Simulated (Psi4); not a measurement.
# SiH3 (silyl radical) at UBLYP/cc-pVTZ

Aim: the vertical ionisation energy of SiH3 (silyl radical) at UBLYP/cc-pVTZ, from 2 runs. 

The results are computed with Psi4 1.11.

## 1. The molecule

The species is SiH3 (4 atoms), meant as a doublet with charge 0. As SMILES, `[SiH3]`. The shape is that of a PBE0-D4/def2-TZVP optimisation.

Bond lengths: Si1–H2 1.486 Å, Si1–H3 1.486 Å, Si1–H4 1.486 Å. Angles: H2–Si1–H3 111.2°, H2–Si1–H4 111.2°, H3–Si1–H4 111.2°.

## 2. Energy and gradient at UBLYP/cc-pVTZ

h3si.xyz

```xyz
4
H3Si
Si     0.293780    -0.026900    -0.164030
H      0.559150     0.665300     1.123900
H     -0.224040    -1.401650     0.060130
H     -0.628890     0.763250    -1.019990
```

run_ase.py

```python
import numpy as np
from ase.calculators.psi4 import Psi4
from ase.io import read

atoms = read('h3si.xyz')
calc = Psi4(atoms=atoms, method='blyp', basis='cc-pVTZ', memory='1600MB', num_threads=1, charge=0, multiplicity=2, label='psi4-calc', reference='uks')
calc.psi4.set_options({'puream': True, 'e_convergence': 1e-09, 'd_convergence': 1e-08, 'scf_type': 'pk', 'dft_radial_points': 99, 'dft_spherical_points': 590, 'maxiter': 100})
atoms.calc = calc

forces = atoms.get_forces()
print(f'energy: {atoms.get_potential_energy():.6f} eV')
print('forces / eV A^-1')
print(np.round(forces, 5))
```

Command:

```sh
$ python run_ase.py
```

psi4-calc.dat:

```text
[...]
  Running in c1 symmetry.
[...]
  Nuclear repulsion =   15.603296005737015
[...]
  Multiplicity = 2
[...]
  Nalpha       = 9
  Nbeta        = 8
[...]
    Number of basis functions: 76
[...]
   @UKS iter   1:  -291.16463398205400   -2.57451e-01   4.42672e-03 ADIIS/DIIS
[...]
   @UKS iter  10:  -291.22976158713874   -6.25278e-13   1.56025e-09 DIIS
[...]
   @S^2 Observed:                7.517712868E-01
[...]
    Orbital Energies [Eh]
    ---------------------
    Alpha Occupied:
       1A    -65.499076     2A     -5.064819     3A     -3.487067
       4A     -3.481699     5A     -3.481699     6A     -0.482895
       7A     -0.317275     8A     -0.317274     9A     -0.186473
    Alpha Virtual:
      10A      0.014403    11A      0.014405    12A      0.017087
      13A      0.126503    14A      0.161180    15A      0.161180
      16A      0.166518    17A      0.166518    18A      0.210772
      19A      0.285647    20A      0.285648    21A      0.309215
      22A      0.350408    23A      0.519073    24A      0.519073
      25A      0.607689    26A      0.668080    27A      0.668080
[...]
  @UKS Final Energy:  -291.22976158713874
   => Energetics <=
    Nuclear Repulsion Energy =             15.6032960057370147
    One-Electron Energy =                -433.5936160597818798
    Two-Electron Energy =                 148.7100341975541369
    DFT Exchange-Correlation Energy =     -21.9494757306480501
    Empirical Dispersion Energy =           0.0000000000000000
    VV10 Nonlocal Energy =                  0.0000000000000000
    Total Energy =                       -291.2297615871387393
[...]
 Multipole Moments:
 ------------------------------------------------------------------------------------
     Multipole            Electronic (a.u.)      Nuclear  (a.u.)        Total (a.u.)
 ------------------------------------------------------------------------------------
 L = 1.  Multiply by 2.5417464519 to convert [e a0] to [Debye]
 Dipole X            :          1.0114883           -0.9933632            0.0181251
 Dipole Y            :         -0.0926190            0.0909574           -0.0016616
 Dipole Z            :         -0.5647726            0.5546458           -0.0101268
 Magnitude           :                                                    0.0208287
[...]
  -Total Gradient:
     Atom            X                  Y                   Z
    ------   -----------------  -----------------  -----------------
       1       -0.002264549555     0.000206873133     0.001263408437
       2       -0.000264112789    -0.001086702429    -0.002078863521
       3        0.000950637925     0.002117994453    -0.000429394795
       4        0.001578100773    -0.001238121157     0.001244780288
[...]
```

The script printed:

```text
energy: -7924.765464 eV
forces / eV A^-1
[[ 0.11645 -0.01064 -0.06497]
 [ 0.01358  0.05588  0.1069 ]
 [-0.04888 -0.10891  0.02208]
 [-0.08115  0.06367 -0.06401]]
```

Wall time 11 s (1 thread of Intel Xeon 6975P-C (Granite Rapids), shared host); peak memory 0.98 GiB.

## 3. The singlet cation: a single-point energy at BLYP/cc-pVTZ

h3si.in

```
memory 1600 MB

molecule m {
  1 1
  Si     0.55516374    -0.05083363    -0.30997178
  H      1.05664036     1.25723479     2.12386319
  H     -0.42337424    -2.64873462     0.11362923
  H     -1.18842986     1.44233346    -1.92750175
  units bohr
  symmetry c1
}

set globals {
  basis                cc-pVTZ
  reference            rks
  puream               true
  e_convergence        1e-09
  d_convergence        1e-08
  scf_type             pk
  dft_radial_points    99
  dft_spherical_points 590
}

E, wfn = energy("blyp", return_wfn=True)
oeprop(wfn, "MAYER_INDICES", "QUADRUPOLE", "MULLIKEN_CHARGES", title="BLYP")
```

Command:

```sh
$ psi4 -n 1 h3si.in h3si.out
```

h3si.out:

```text
[...]
  Running in c1 symmetry.
[...]
  Nuclear repulsion =   15.603296027937279
[...]
  Multiplicity = 1
[...]
  Nalpha       = 8
  Nbeta        = 8
[...]
    Number of basis functions: 76
[...]
   @RKS iter   1:  -290.87889712511890    2.82863e-02   3.14323e-03 ADIIS/DIIS
[...]
   @RKS iter   8:  -290.90946546067022   -1.32161e-10   3.28024e-09 DIIS
[...]
    Orbital Energies [Eh]
    ---------------------
    Doubly Occupied:
       1A    -65.840714     2A     -5.400410     3A     -3.828062
       4A     -3.814221     5A     -3.814221     6A     -0.762821
       7A     -0.586175     8A     -0.586174
[...]
  @RKS Final Energy:  -290.90946546067022
   => Energetics <=
    Nuclear Repulsion Energy =             15.6032960279372794
    One-Electron Energy =                -428.2811324585441071
    Two-Electron Energy =                 143.4513609828507583
    DFT Exchange-Correlation Energy =     -21.6829900129141393
    Empirical Dispersion Energy =           0.0000000000000000
    VV10 Nonlocal Energy =                  0.0000000000000000
    Total Energy =                       -290.9094654606702193
[...]
 Multipole Moments:
 ------------------------------------------------------------------------------------
     Multipole            Electronic (a.u.)      Nuclear  (a.u.)        Total (a.u.)
 ------------------------------------------------------------------------------------
 L = 1.  Multiply by 2.5417464519 to convert [e a0] to [Debye]
 Dipole X            :          1.2719796           -0.9933632            0.2786165
 Dipole Y            :         -0.1164693            0.0909574           -0.0255118
 Dipole Z            :         -0.7102136            0.5546458           -0.1555678
 Magnitude           :                                                    0.3201239
 L = 2.  Multiply by 1.3450342976 to convert [e a0^2] to [Debye ang]
 Quadrupole XX       :        -11.1313000            4.0171024           -7.1141976
 Quadrupole XY       :         -0.7256831            0.6158799           -0.1098032
[...]
  Mulliken Charges: (a.u.)
   Center  Symbol    Alpha    Beta     Spin     Total
       1    SI     6.67785  6.67785  0.00000  0.64430
       2     H     0.44072  0.44072  0.00000  0.11857
       3     H     0.44072  0.44072  0.00000  0.11857
       4     H     0.44072  0.44072  0.00000  0.11857
   Total alpha =  8.00000, Total beta =  8.00000, Total charge =  1.00000
  Mayer Bond Indices:
[...]
```

Run time: 5.1 s. Hardware: 1 thread of Intel Xeon 6975P-C (Granite Rapids), shared host; peak memory 0.94 GiB.

## 4. Summary of results

Level: UBLYP/cc-pVTZ.

| quantity | value |
| --- | --- |
| doublet SiH3: total energy | -291.22976 Eh |
| doublet SiH3: dipole moment | 0.05 D |
| doublet SiH3: HOMO energy (highest over α and β) | -5.07 eV |
| doublet SiH3: LUMO energy (lowest over α and β) | -3.53 eV |
| doublet SiH3: ⟨S²⟩ | 0.752 |
| doublet SiH3: largest force on an atom | 0.134 eV/Å |
| singlet cation: total energy | -290.90947 Eh |
| singlet cation: HOMO energy | -15.95 eV |
| singlet cation: LUMO energy | -12.21 eV |
| singlet cation: HOMO–LUMO gap | 3.74 eV |
| vertical ionisation energy (to the singlet cation) | 8.716 eV |

What this shows: Removing an electron at fixed nuclei costs 8.72 eV (201 kcal/mol). 
